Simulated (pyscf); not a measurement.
H₃Si–Br + H atom (H•) -> silane (SiH₄) + Br atom (Br•), a substitution at Si (doublet surface; Br–Si broken, H–Si formed). Optimised with ωB97X-D3(BJ)/def2-SVP in PySCF. MP2 and CC: frozen core, UHF for open shells. ΔMP2 is the change of the MP2 total energy from the triple- to the quadruple-zeta basis. Energies in eV from the separated reactants.

Small-basis levels: PySCF, no dispersion term, spherical d functions. AM1 to PM7: differences of heats of formation from MOPAC. Open shells are spin-unrestricted. 

| level | barrier | reaction energy |
|---|---|---|
| HF/3-21G | ? | -0.78 |
| HF/6-31G*+LANL2DZ | ? | -0.59 |
| SVWN5/6-31G*+LANL2DZ | -0.30 | -0.12 |
| B3LYP/3-21G | 0.26 | -0.73 |
| B3LYP/LANL2DZ | 0.17 | -1.05 |
| B3LYP/6-311+G**+LANL2DZ | 0.16 | -0.59 |
| PBE/def2-SVP | 0.11 | +0.13 |
| B3LYP/def2-SVP | 0.25 | -0.19 |
| PM7 | 0.41 | +0.12 |
| CCSD(T)/def2-TZVPP + ΔMP2(QZVPP) | ? | +0.05 |

### Question
Some entries are withheld; supply them.

### Answer

- HF/3-21G, barrier: 1.27
- HF/6-31G*+LANL2DZ, barrier: 1.29
- CCSD(T)/def2-TZVPP + ΔMP2(QZVPP), barrier: 0.51

Against the last row the barrier runs from -0.81 (SVWN5/6-31G*+LANL2DZ) to +0.78 eV (HF/6-31G*+LANL2DZ). At SVWN5/6-31G*+LANL2DZ, PBE/def2-SVP this geometry lies under one side or both, so the entry may be no barrier of that level: it is a single point on another level's saddle. CCSD(T)/def2-TZVPP + ΔMP2(QZVPP) has limits of its own. The same reactants have a lower exit, to •H₂Si–Br + H₂ (barrier +0.21 eV at ωB97M-D3(BJ), against +0.43 eV here). One saddle was located; it need not be the lowest between these sides. The angle at the attacked Si is 146°. The CCSD(T) − MP2 part came from the unnamed code, without density fitting, on the same reference. The frozen core leaves the outer d or s,p core shells of the metals and heavy elements correlated in the MP2 and CC values, and def2-TZVPP describes them poorly, which can shift differences by a few kcal/mol. Left out: the spin-orbit lowering of Br, which is large for Br, Se, Te and I. In the def2 sets elements up to Kr have no core potential.
